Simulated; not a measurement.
C2H4O2, charge +2, singlet, geometry from GFN2-xTB of the parent state (a state made from the parent by changing its charge); B3LYP/def2-SV(P) run with an electronic-structure code.

Input for the program:
Input:
```yaml
crystal:
  periodic: [false, false, false]
  atoms:
    - {symbol: C, position_ang: [-1.42721550, -0.34477446, -0.06284575]}
    - {symbol: O, position_ang: [-0.10832509, -0.80332889, 0.05979256]}
    - {symbol: C, position_ang: [0.88366296, 0.03530489, -0.04001311]}
    - {symbol: O, position_ang: [0.96130834, 1.20784457, 0.09580546]}
    - {symbol: H, position_ang: [-1.80525534, -0.41698392, -1.09967017]}
    - {symbol: H, position_ang: [-2.03450360, -1.08161068, 0.49162085]}
    - {symbol: H, position_ang: [-1.53507051, 0.69186288, 0.28101196]}
    - {symbol: H, position_ang: [1.81227857, -0.57257630, -0.30059372]}
basis:
  gaussian:
    orbitals: def2-SV_P_.json
hamiltonian:
  xc: b3lyp
total_charge: 2
```
The basis file holds def2-SV(P) in the JSON format of the Basis Set Exchange.

The log (banner, timings and long lists left out):

```
Functional definition: B3LYP
677 factors; integrals over basis functions are off by at most 1.1e-3 eV
mean field evaluation 1: about -6176.4096 eV, gradient 9.6e1 eV
mean field evaluation 2: about -6114.5697 eV, gradient 1.8e2 eV
mean field evaluation 4: about -6182.0341 eV, gradient 7.8e1 eV
mean field evaluation 8: about -6197.4887 eV, gradient 3.7e0 eV
mean field evaluation 16: about -6197.5224 eV, gradient 2.1e-2 eV
mean field -6197.52240151 eV, -227.7547474240 hartree, gradient 5.5e-5 eV, S^2 0.000000; 0 other end points of the search recorded, 0 dependent functions left out
reference -6197.52256308 eV, -227.7547533615 hartree; 15, 15 occupied and 49, 49 virtual orbitals, 677 factors
Total energy: -6197.52256308 eV, -227.7547533615 hartree
```
